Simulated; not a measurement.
Coupled-cluster diagnostics for the cluster SiO2⁻.

Geometry of the doublet (PBE0-D4/def2-TZVPD):

```xyz
3

Si   -0.507   -0.122   -0.898
O     0.832    0.370    0.081
O    -0.325   -0.248    0.817
```

Correlated methods freeze 7 core orbitals. The structure holds one bond between oxygen atoms, so isomers without such links may lie far lower. Another isomer (doublet) lies 4.02 eV lower at PBE0-D4/def2-TZVPD; other spin states weren't run for this one.

Task: Estimate the CCSD(T) correlation energy, the shares of MP2 and (T), T1 and the reference's ⟨S²⟩ for: charge -1, doublet, own geometry in def2-TZVPPD; and the rough time on 4 threads of Intel Xeon on a shared host.

Result: 
| state | basis | correlation (eV) | MP2 share (%) | (T) share (%) | T1 | ⟨S²⟩ (pure) | wall time |
| --- | --- | --- | --- | --- | --- | --- | --- |
| charge -1, doublet, own geometry | def2-TZVPPD | -16.715 | 94.2 | 4.7 | 0.023 | 0.78 (0.75) | 16 s |
Customary marks for T1 are 0.02 (closed shells), 0.045 (open shells) and about 0.05 (3d metals). T1 exceeds 0.02 in 1 of 1 rows and 0.045 in 0; the higher it lies, the less the single-reference result can be trusted.
